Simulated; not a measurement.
System: triplet silylene, SiH2 (charge 0, triplet). SMILES: [SiH2]
Geometry: optimised at B3LYP-D3(BJ)/def2-TZVP.

Quantity: vertical ionisation energy (to the doublet state of charge +1; each state is the SCF solution reached for its spin), in eV. Conventions: valence correlation only, UHF/UKS for unpaired electrons, spin-orbit terms neglected. No relativistic terms. CBS(X,Y): correlation extrapolated as X^-3; Hartree-Fock from the larger set.

| level | program | vertical ionisation energy (eV) |
|---|---|---|
| PBE0/def2-TZVPD | unnamed code | 8.26 |
| CAM-B3LYP/def2-TZVPD | unnamed code | 8.14 |
| wB97X-V/def2-TZVPD | unnamed code | 8.03 |
| MP2/def2-TZVPPD | unnamed code | 8.09 |

Task: Estimate the value at CCSD(T)/CBS(aug-cc-pV(T+d)Z,aug-cc-pV(Q+d)Z) as computed with an electronic-structure code.

Result: 8.21 eV, so MP2/def2-TZVPPD differs from it by -0.12 eV.
